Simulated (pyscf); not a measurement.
HF + F–TaH(F)(F)–F -> F–Ta(F)(F)(F)–F + H₂, a four-centre exchange (singlet surface; F–H, H–Ta broken, F–Ta, H–H formed). Single points on ωB97X-D3(BJ)/def2-SVP structures (PySCF, gas phase). Energies in kcal/mol from the separated reactants.

Small-basis levels: PySCF, no dispersion term, spherical d functions. AM1 to PM7: differences of heats of formation from MOPAC. GFN2-xTB: tblite. Cost: rough CPU time at the saddle relative to B3LYP/6-31G*+LANL2DZ, from one job on a shared machine.

| level | barrier | reaction energy | cost |
|---|---|---|---|
| HF/6-31G*+LANL2DZ | 11.0 | -44.5 | 0.1 |
| MP2/6-31G*+LANL2DZ | -6.8 | -60.5 | 0.2 |
| SVWN5/6-31G*+LANL2DZ | -24.9 | -51.5 | 1 |
| BP86/6-31G*+LANL2DZ | -11.8 | -50.8 | 1 |
| PBE/6-31G*+LANL2DZ | -14.0 | -51.5 | 1 |
| B3LYP/LANL2DZ | 1.6 | -39.8 | 0.7 |
| B3LYP/6-31G*+LANL2DZ | -7.7 | -50.3 | 1 |
| M06-2X/6-31G*+LANL2DZ | -6.3 | -45.4 | 3 |
| PBE/def2-SVP | -14.9 | -44.6 | 2 |
| GFN2-xTB | 2.7 | -34.1 | – |
| PM6 | -11.7 | -69.5 | – |
| PM7 | 7.2 | -78.5 | – |
| ωB97M-D3(BJ)/def2-TZVP | -1.6 | -36.3 | – |

Against the last row the barrier runs from -23.3 (SVWN5/6-31G*+LANL2DZ) to +12.6 kcal/mol (HF/6-31G*+LANL2DZ). ωB97M-D3(BJ)/def2-TZVP has limits of its own. On the reactant side the descent ends in an adduct with a F–Ta contact, 7.5 kcal/mol under the separated species and 4.3 kcal/mol under the saddle at ωB97X-D3(BJ)/def2-TZVP. At ωB97M-D3(BJ) the saddle lies under the separated reactants, which points to a path from their complex (located at ωB97X-D3(BJ) alone). What is counted as formed (F–Ta) is already present as a longer contact in the reactant adduct; forming that adduct is a step of its own. At the saddle there is also a short H–Ta contact that neither side keeps. This is the saddle that the search found; another between the same sides may lie lower. Ta carries the def2 core potential in the def2 rows and the LANL2DZ one in the LANL2DZ rows, without spin-orbit coupling.
